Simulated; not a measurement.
`N[SiH2]S`. The species carries charge 0 and has multiplicity 1.

```csv
atom,x (Å),y (Å),z (Å)
N1,-0.679,-0.866,0.913
Si2,-0.060,0.458,0.034
S3,0.943,-0.185,-1.757
H4,-1.649,-1.122,0.832
H5,-0.104,-1.647,1.181
H6,0.948,1.226,0.808
H7,-1.232,1.315,-0.273
H8,1.833,0.821,-1.739
```

Problem. List the harmonic frequencies (cm⁻¹, unscaled) at PBE0-D4/def2-TZVP. (Estimate.)

Solution. The calculation gave: 104, 147, 253, 357, 500, 535, 708, 740, 863, 885, 916, 956, 1580, 2221, 2231, 2713, 3617, 3715.

Problem. Is this a minimum?

Solution. Yes, all 18 modes are real.

Problem. Give the ideal-gas thermochemistry at 298.15 K and 1 bar (rigid rotor, harmonic oscillator; point group C1, symmetry number 1).

Solution. Zero-point energy 137.8 kJ/mol; H(298) − E = 155.8 kJ/mol; entropy 314.5 J/(mol·K), of which translation 163.4, rotation 103.9, vibration 47.3; G(298) − E = 62.0 kJ/mol.

Problem. And at 400, 500, 600, 800 and 1000 K?

Solution. 
```json
{"T (K)": "400", "H − E (kJ/mol)": "165.5", "S (J/mol/K)": "342.7", "G − E (kJ/mol)": "28.5"}
{"T (K)": "500", "H − E (kJ/mol)": "176.4", "S (J/mol/K)": "366.8", "G − E (kJ/mol)": "-7.0"}
{"T (K)": "600", "H − E (kJ/mol)": "188.2", "S (J/mol/K)": "388.3", "G − E (kJ/mol)": "-44.8"}
{"T (K)": "800", "H − E (kJ/mol)": "213.9", "S (J/mol/K)": "425.2", "G − E (kJ/mol)": "-126.3"}
{"T (K)": "1000", "H − E (kJ/mol)": "241.9", "S (J/mol/K)": "456.4", "G − E (kJ/mol)": "-214.5"}
```

Problem. Rotational constants (cm⁻¹)?

Solution. 0.5764, 0.1256, 0.1093.

Wall times of runs on this molecule (8 atoms): PBE0-D4/def2-TZVP relaxation, 58 s; PBE0-D4/def2-TZVP vibrational analysis, 75 s. They ran on 2 threads of Arm Neoverse V1. The hosts were shared, and the program was a development build.
